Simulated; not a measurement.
Input (r2SCAN/def2-TZVP):

Input:
```yaml
crystal:
  periodic: [false, false, false]
  atoms:
    - {symbol: Cl, position_ang: [-0.00000000, -0.00000000, -0.50551697]}
    - {symbol: O, position_ang: [0.00000000, 0.00000000, 1.07422357]}
basis:
  gaussian:
    orbitals: def2-TZVP
hamiltonian:
  xc: {name: r2SCAN}
magnetization: {spin_polarized: true, initial_magnetization: 1}
relax: {f_tol: 0.003, max_steps: 100}
```

End of the output:

```
integrals: 0.01 GiB planned
407 factors; their error is unknown
mean field: 0.16 GiB planned
mean field evaluation 1: about -14560.3094 eV, gradient 3.8e1 eV
mean field evaluation 2: about -14525.6688 eV, gradient 9.6e1 eV
mean field evaluation 4: about -14565.8053 eV, gradient 4.8e0 eV
mean field evaluation 8: about -14565.9032 eV, gradient 1.3e-1 eV
mean field evaluation 16: about -14565.9033 eV, gradient 3.2e-5 eV
mean field -14565.90326921 eV, -535.2870720195 hartree, gradient 3.2e-5 eV, S^2 0.755597; 1 other end points of the search recorded, 0 dependent functions left out
the calculation of the forces begins
reference -14565.90327444 eV, -535.2870722118 hartree; 13, 12 occupied and 55, 56 virtual orbitals, 407 factors
relax step   1: F+E_penalty+E_count = -14565.90326921 eV  Δ(F+E_penalty+E_count) = +0.000e0 eV  max|allowed force component| = 1.375e-1 eV/Å  Δτ_max = 0.0000 Å  (58 SCF iters, accepted)
these checks for a lower state are left out or cut short: starts, cluster_reference, orbital_swaps, neighbouring_geometries, increment
integrals: 0.01 GiB planned
407 factors; their error is unknown
mean field: 0.16 GiB planned
mean field evaluation 32: about -14565.9034 eV, gradient 2.3e-5 eV
mean field -14565.90344137 eV, -535.2870783464 hartree, gradient 2.3e-5 eV, S^2 0.755597; 0 other end points of the search recorded, 0 dependent functions left out
the calculation of the forces begins
reference -14565.90344660 eV, -535.2870785388 hartree; 13, 12 occupied and 55, 56 virtual orbitals, 407 factors
relax step   2: F+E_penalty+E_count = -14565.90344137 eV  Δ(F+E_penalty+E_count) = -1.722e-4 eV  max|allowed force component| = 9.248e-2 eV/Å  Δτ_max = 0.0007 Å  (29 SCF iters, accepted)
these checks for a lower state are left out or cut short: starts, cluster_reference, orbital_swaps, neighbouring_geometries, increment
integrals: 0.01 GiB planned
407 factors; their error is unknown
mean field: 0.16 GiB planned
mean field -14565.90358223 eV, -535.2870835228 hartree, gradient 2.5e-5 eV, S^2 0.755596; 0 other end points of the search recorded, 0 dependent functions left out
the calculation of the forces begins
reference -14565.90358746 eV, -535.2870837151 hartree; 13, 12 occupied and 55, 56 virtual orbitals, 407 factors
relax step   3: F+E_penalty+E_count = -14565.90358223 eV  Δ(F+E_penalty+E_count) = -1.409e-4 eV  max|allowed force component| = 9.658e-4 eV/Å  Δτ_max = 0.0015 Å  (37 SCF iters, accepted)
integrals: 0.01 GiB planned
407 factors; their error is unknown
mean field: 0.16 GiB planned
mean field evaluation 64: about -14565.9036 eV, gradient 1.1e-1 eV
mean field -14565.90358223 eV, -535.2870835228 hartree, gradient 2.9e-5 eV, S^2 0.755596; 2 other end points of the search recorded, 0 dependent functions left out
the calculation of the forces begins
reference -14565.90358746 eV, -535.2870837151 hartree; 13, 12 occupied and 55, 56 virtual orbitals, 407 factors
Total energy: -14565.90358746 eV, -535.2870837151 hartree
Atom 0 at    -0.000000     0.000000    -0.503234 Å, force     0.000000    -0.000000    -0.000966 eV/Å
Atom 1 at     0.000000    -0.000000     1.071940 Å, force    -0.000000     0.000000     0.000966 eV/Å
Dipole moment:     0.000000    -0.000000    -0.270004 e Å
```
